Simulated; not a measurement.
# C3H6FNO: geometry optimisation

Aim: relax C3H6FNO at this level.

Method: RKS PBE0-D4/def2-SVP; program: unnamed code.

**1. Where the work starts**

SMILES `NC1(F)CCO1`, 12 atoms, charge 0, spin multiplicity 1.

Atoms are counted from 1 here; the program's logs count them from 0.

Bond lengths: N1–C2 1.415 Å, N1–H7 1.026 Å, N1–H8 1.028 Å, C2–F3 1.385 Å, C2–C4 1.539 Å, C2–O6 1.439 Å, C4–C5 1.537 Å, C4–H9 1.105 Å, C4–H10 1.106 Å, C5–O6 1.451 Å, C5–H11 1.112 Å, C5–H12 1.111 Å. Angles: C2–N1–H7 110.4°, C2–N1–H8 109.7°, H7–N1–H8 108.2°, N1–C2–F3 106.6°, N1–C2–C4 119.7°, N1–C2–O6 117.0°, F3–C2–C4 112.5°, F3–C2–O6 108.7°, C4–C2–O6 91.5°, C2–C4–C5 84.6°, C2–C4–H9 114.2°, C2–C4–H10 113.2°, C5–C4–H9 118.0°, C5–C4–H10 114.8°, H9–C4–H10 110.0°, C4–C5–O6 91.2°, C4–C5–H11 115.0°, C4–C5–H12 116.8° and more.

As a file:

```mol
C3H6FNO
  3D, bonds by distance, orders not assigned

 12 12  0  0  0  0  0  0  0  0999 V2000
   -1.4114   -0.4791    1.0954 N   0  0
   -0.2113    0.1251    0.6515 C   0  0
    0.1131    1.0953    1.5844 F   0  0
   -0.1069    0.6401   -0.7955 C   0  0
    1.2103   -0.1517   -0.8289 C   0  0
    0.9260   -0.7372    0.4677 O   0  0
   -1.6114   -1.3216    0.5454 H   0  0
   -1.3165   -0.7548    2.0815 H   0  0
   -0.0539    1.7409   -0.8818 H   0  0
   -0.9023    0.2466   -1.4560 H   0  0
    2.1329    0.4693   -0.8126 H   0  0
    1.3085   -0.9282   -1.6170 H   0  0
  1  2  8  0
  1  7  8  0
  1  8  8  0
  2  3  8  0
  2  4  8  0
  2  6  8  0
  4  5  8  0
  4  9  8  0
  4 10  8  0
  5  6  8  0
  5 11  8  0
  5 12  8  0
M  END
```

**2. Relaxation**

input.yaml reads:

```yaml
crystal:
  periodic: [false, false, false]
  atoms:
    - { symbol: "N", position_ang: [-1.411408, -0.479086, 1.095423] }
    - { symbol: C, position_ang: [-0.211286, 0.125092, 0.651452] }
    - { symbol: F, position_ang: [0.113115, 1.095331, 1.584429] }
    - { symbol: C, position_ang: [-0.106916, 0.640078, -0.795509] }
    - { symbol: C, position_ang: [1.210268, -0.151725, -0.828856] }
    - { symbol: O, position_ang: [0.925953, -0.737198, 0.467687] }
    - { symbol: H, position_ang: [-1.611433, -1.321565, 0.545439] }
    - { symbol: H, position_ang: [-1.316469, -0.754834, 2.08148] }
    - { symbol: H, position_ang: [-0.053888, 1.740876, -0.881829] }
    - { symbol: H, position_ang: [-0.902283, 0.246581, -1.455951] }
    - { symbol: H, position_ang: [2.132882, 0.46927, -0.812629] }
    - { symbol: H, position_ang: [1.308466, -0.92822, -1.617034] }
basis:
  gaussian: { orbitals: def2-SVP }
hamiltonian:
  xc: pbe0
  dispersion: d4
output:
  forces: true
relax:
  f_tol: 0.003
  max_steps: 120
```

Command:

```console
dft run input.yaml --threads 1 --pin off --max-ram 2560MiB --backend cpu --events-out ev --progress --plain --runs-dir out
```

What it wrote:

```text
Warning: RAYON_NUM_THREADS=1 ignored (pool sized by the plan → 1); use --threads N
The last accepted step is kept in <dir> (removed where the run ends without a failure and the disk answers)
Engine: dft, aarch64-unknown-linux-gnu
Functional definition: PBE0
  parameter a = 0.25
  parameter kappa = 0.804
  parameter beta = 0.06672455060314922
  exchange = (1 - a)*pbe_x(kappa = kappa, mu = beta*pi^2/3) + a*exact_x
  correlation = pbe_c(beta = beta)
1278 factors; integrals over basis functions are off by at most 3.2e-4 eV
mean field evaluation 1: about -9438.6336 eV, gradient 5.5e1 eV
mean field evaluation 2: about -9437.1526 eV, gradient 6.2e1 eV
mean field evaluation 4: about -9444.7999 eV, gradient 2.6e0 eV
mean field evaluation 8: about -9444.8633 eV, gradient 1.8e-1 eV
mean field evaluation 16: about -9444.8634 eV, gradient 4.1e-5 eV
mean field -9444.86340707 eV, -347.0923282514 hartree, gradient 4.1e-5 eV, S^2 0.000000; 0 other end points of the search recorded, 0 dependent functions left out
the calculation of the forces begins
reference -9444.86343093 eV, -347.0923291283 hartree; 24, 24 occupied and 90, 90 virtual orbitals, 1278 factors
relax step   1: F+E_penalty+E_count = -9445.04750455 eV  Δ(F+E_penalty+E_count) = +0.000e0 eV  max|allowed force component| = 7.320e-1 eV/Å  Δτ_max = 0.0000 Å  (26 SCF iters, accepted)
these checks for a lower state are left out or cut short: starts, cluster_reference, orbital_swaps, neighbouring_geometries, increment
1278 factors; integrals over basis functions are off by at most 3.1e-4 eV
mean field -9444.89505533 eV, -347.0934913035 hartree, gradient 1.6e-5 eV, S^2 0.000000; 0 other end points of the search recorded, 0 dependent functions left out
the calculation of the forces begins
reference -9444.89507905 eV, -347.0934921753 hartree; 24, 24 occupied and 90, 90 virtual orbitals, 1278 factors
relax step   2: F+E_penalty+E_count = -9445.07982758 eV  Δ(F+E_penalty+E_count) = -3.232e-2 eV  max|allowed force component| = 3.264e-1 eV/Å  Δτ_max = 0.0165 Å  (29 SCF iters, accepted)
these checks for a lower state are left out or cut short: starts, cluster_reference, orbital_swaps, neighbouring_geometries, increment
1278 factors; integrals over basis functions are off by at most 3.0e-4 eV
mean field -9444.90052313 eV, -347.0936922416 hartree, gradient 1.5e-5 eV, S^2 0.000000; 0 other end points of the search recorded, 0 dependent functions left out
the calculation of the forces begins
reference -9444.90054678 eV, -347.0936931108 hartree; 24, 24 occupied and 90, 90 virtual orbitals, 1278 factors
relax step   3: F+E_penalty+E_count = -9445.08568656 eV  Δ(F+E_penalty+E_count) = -5.859e-3 eV  max|allowed force component| = 3.670e-2 eV/Å  Δτ_max = 0.0094 Å  (30 SCF iters, accepted)
these checks for a lower state are left out or cut short: starts, cluster_reference, orbital_swaps, neighbouring_geometries, increment
1278 factors; integrals over basis functions are off by at most 3.0e-4 eV
mean field evaluation 32: about -9444.8483 eV, gradient 2.8e-1 eV
mean field -9444.90067401 eV, -347.0936977862 hartree, gradient 1.2e-5 eV, S^2 0.000000; 0 other end points of the search recorded, 0 dependent functions left out
the calculation of the forces begins
reference -9444.90069767 eV, -347.0936986556 hartree; 24, 24 occupied and 90, 90 virtual orbitals, 1278 factors
relax step   4: F+E_penalty+E_count = -9445.08581068 eV  Δ(F+E_penalty+E_count) = -1.241e-4 eV  max|allowed force component| = 1.250e-2 eV/Å  Δτ_max = 0.0024 Å  (22 SCF iters, accepted)
these checks for a lower state are left out or cut short: starts, cluster_reference, orbital_swaps, neighbouring_geometries, increment
1278 factors; integrals over basis functions are off by at most 3.0e-4 eV
mean field -9444.90066958 eV, -347.0936976234 hartree, gradient 5.9e-6 eV, S^2 0.000000; 0 other end points of the search recorded, 0 dependent functions left out
the calculation of the forces begins
reference -9444.90069325 eV, -347.0936984932 hartree; 24, 24 occupied and 90, 90 virtual orbitals, 1278 factors
relax step   5: F+E_penalty+E_count = -9445.08579866 eV  Δ(F+E_penalty+E_count) = +1.202e-5 eV  max|allowed force component| = 4.589e-2 eV/Å  Δτ_max = 0.0071 Å  (23 SCF iters, rejected (line search))
these checks for a lower state are left out or cut short: starts, cluster_reference, orbital_swaps, neighbouring_geometries, increment
1278 factors; integrals over basis functions are off by at most 3.0e-4 eV
mean field -9444.90074488 eV, -347.0937003907 hartree, gradient 1.9e-5 eV, S^2 0.000000; 0 other end points of the search recorded, 0 dependent functions left out
the calculation of the forces begins
reference -9444.90076854 eV, -347.0937012602 hartree; 24, 24 occupied and 90, 90 virtual orbitals, 1278 factors
relax step   6: F+E_penalty+E_count = -9445.08587318 eV  Δ(F+E_penalty+E_count) = -6.250e-5 eV  max|allowed force component| = 4.925e-3 eV/Å  Δτ_max = 0.0034 Å  (22 SCF iters, accepted)
these checks for a lower state are left out or cut short: starts, cluster_reference, orbital_swaps, neighbouring_geometries, increment
1278 factors; integrals over basis functions are off by at most 3.0e-4 eV
mean field -9444.90078011 eV, -347.0937016855 hartree, gradient 1.5e-5 eV, S^2 0.000000; 0 other end points of the search recorded, 0 dependent functions left out
the calculation of the forces begins
reference -9444.90080378 eV, -347.0937025553 hartree; 24, 24 occupied and 90, 90 virtual orbitals, 1278 factors
relax step   7: F+E_penalty+E_count = -9445.08590865 eV  Δ(F+E_penalty+E_count) = -3.547e-5 eV  max|allowed force component| = 4.562e-3 eV/Å  Δτ_max = 0.0053 Å  (22 SCF iters, accepted)
these checks for a lower state are left out or cut short: starts, cluster_reference, orbital_swaps, neighbouring_geometries, increment
1278 factors; integrals over basis functions are off by at most 3.0e-4 eV
mean field -9444.90078390 eV, -347.0937018247 hartree, gradient 2.6e-5 eV, S^2 0.000000; 0 other end points of the search recorded, 0 dependent functions left out
the calculation of the forces begins
reference -9444.90080758 eV, -347.0937026948 hartree; 24, 24 occupied and 90, 90 virtual orbitals, 1278 factors
relax step   8: F+E_penalty+E_count = -9445.08592346 eV  Δ(F+E_penalty+E_count) = -1.481e-5 eV  max|allowed force component| = 5.510e-3 eV/Å  Δτ_max = 0.0040 Å  (21 SCF iters, accepted)
these checks for a lower state are left out or cut short: starts, cluster_reference, orbital_swaps, neighbouring_geometries, increment
1278 factors; integrals over basis functions are off by at most 3.0e-4 eV
mean field evaluation 64: about -9444.9008 eV, gradient 1.3e-4 eV
mean field -9444.90078693 eV, -347.0937019359 hartree, gradient 1.1e-5 eV, S^2 0.000000; 0 other end points of the search recorded, 0 dependent functions left out
the calculation of the forces begins
reference -9444.90081061 eV, -347.0937028062 hartree; 24, 24 occupied and 90, 90 virtual orbitals, 1278 factors
relax step   9: F+E_penalty+E_count = -9445.08593113 eV  Δ(F+E_penalty+E_count) = -7.671e-6 eV  max|allowed force component| = 4.209e-3 eV/Å  Δτ_max = 0.0031 Å  (22 SCF iters, accepted)
these checks for a lower state are left out or cut short: starts, cluster_reference, orbital_swaps, neighbouring_geometries, increment
1278 factors; integrals over basis functions are off by at most 3.0e-4 eV
mean field -9444.90078470 eV, -347.0937018542 hartree, gradient 3.1e-5 eV, S^2 0.000000; 0 other end points of the search recorded, 0 dependent functions left out
the calculation of the forces begins
reference -9444.90080839 eV, -347.0937027246 hartree; 24, 24 occupied and 90, 90 virtual orbitals, 1278 factors
relax step  10: F+E_penalty+E_count = -9445.08593213 eV  Δ(F+E_penalty+E_count) = -1.002e-6 eV  max|allowed force component| = 2.183e-3 eV/Å  Δτ_max = 0.0005 Å  (18 SCF iters, accepted)
1278 factors; integrals over basis functions are off by at most 3.0e-4 eV
mean field -9444.90078470 eV, -347.0937018542 hartree, gradient 3.1e-5 eV, S^2 0.000000; 1 other end points of the search recorded, 0 dependent functions left out
the calculation of the forces begins
reference -9444.90080839 eV, -347.0937027246 hartree; 24, 24 occupied and 90, 90 virtual orbitals, 1278 factors
Total energy: -9445.08595582 eV, -347.1005067670 hartree
Atom 0 at    -1.392479    -0.486150     1.085329 Å, force    -0.001553    -0.000081     0.000039 eV/Å
Atom 1 at    -0.206194     0.129317     0.649029 Å, force     0.002183     0.000727     0.001926 eV/Å
Atom 2 at     0.100337     1.092151     1.566643 Å, force    -0.000642    -0.000202    -0.000280 eV/Å
Atom 3 at    -0.107063     0.640101    -0.789079 Å, force    -0.000438    -0.000686     0.000136 eV/Å
Atom 4 at     1.199229    -0.153940    -0.818309 Å, force     0.000498    -0.001458    -0.000494 eV/Å
Atom 5 at     0.921433    -0.708055     0.472588 Å, force    -0.000819     0.001347    -0.001069 eV/Å
Atom 6 at    -1.593247    -1.313357     0.530799 Å, force     0.000042    -0.000005     0.000027 eV/Å
Atom 7 at    -1.302419    -0.762983     2.061391 Å, force     0.000068    -0.000017     0.000131 eV/Å
Atom 8 at    -0.044996     1.732279    -0.871800 Å, force    -0.000123    -0.000126     0.000339 eV/Å
Atom 9 at    -0.900490     0.256926    -1.444033 Å, force     0.000379    -0.000053    -0.000343 eV/Å
Atom 10 at     2.118884     0.454605    -0.818935 Å, force     0.000182    -0.000114     0.000018 eV/Å
Atom 11 at     1.284007    -0.936292    -1.589523 Å, force     0.000224     0.000668    -0.000430 eV/Å
Dipole moment:    -0.126492    -0.205936    -0.394355 e Å
```

It took 67 s on 1 thread of Arm Neoverse V1, shared host; peak memory 0.26 GiB.

Relaxation path:

| step | energy from step 1 (eV) | largest force component (eV/Å) |
| --- | --- | --- |
| 1 | 0.0000 | 0.7320 |
| 2 | -0.0323 | 0.3264 |
| 3 | -0.0382 | 0.0367 |
| 4 | -0.0383 | 0.0125 |
| 5 | -0.0383 | 0.0459 |
| 6 | -0.0384 | 0.0049 |
| 7 | -0.0384 | 0.0046 |
| 8 | -0.0384 | 0.0055 |
| 9 | -0.0384 | 0.0042 |
| 10 | -0.0384 | 0.0022 |

Bond lengths before and after, largest changes first:

| bond | before (Å) | after (Å) | change (Å) |
| --- | --- | --- | --- |
| C2–O6 | 1.439 | 1.416 | -0.023 |
| C2–F3 | 1.385 | 1.365 | -0.020 |
| C5–O6 | 1.451 | 1.432 | -0.019 |
| C2–C4 | 1.539 | 1.529 | -0.010 |
| N1–H7 | 1.026 | 1.016 | -0.010 |
| N1–H8 | 1.028 | 1.019 | -0.010 |
| C5–H11 | 1.112 | 1.103 | -0.009 |
| N1–C2 | 1.415 | 1.406 | -0.009 |

**3. Results**

| quantity | value |
| --- | --- |
| energy gained | 0.0384 eV |
| root mean square move | 0.022 Å |
| dipole moment | 2.22 D |

What this shows: Bond lengths: N1–C2 1.406 Å, N1–H7 1.016 Å, N1–H8 1.019 Å, C2–F3 1.365 Å, C2–C4 1.529 Å, C2–O6 1.416 Å, C4–C5 1.529 Å, C4–H9 1.097 Å, C4–H10 1.098 Å, C5–O6 1.432 Å, C5–H11 1.103 Å, C5–H12 1.102 Å. Angles: C2–N1–H7 110.7°, C2–N1–H8 110.0°, H7–N1–H8 108.6°, N1–C2–F3 106.8°, N1–C2–C4 119.5°, N1–C2–O6 116.9°, F3–C2–C4 112.5°, F3–C2–O6 108.8°, C4–C2–O6 91.6°, C2–C4–C5 84.3°, C2–C4–H9 114.0°, C2–C4–H10 113.4°, C5–C4–H9 117.9°, C5–C4–H10 115.1°, H9–C4–H10 110.1°, C4–C5–O6 91.0°, C4–C5–H11 115.2°, C4–C5–H12 116.6° and more. No frequencies were computed here.
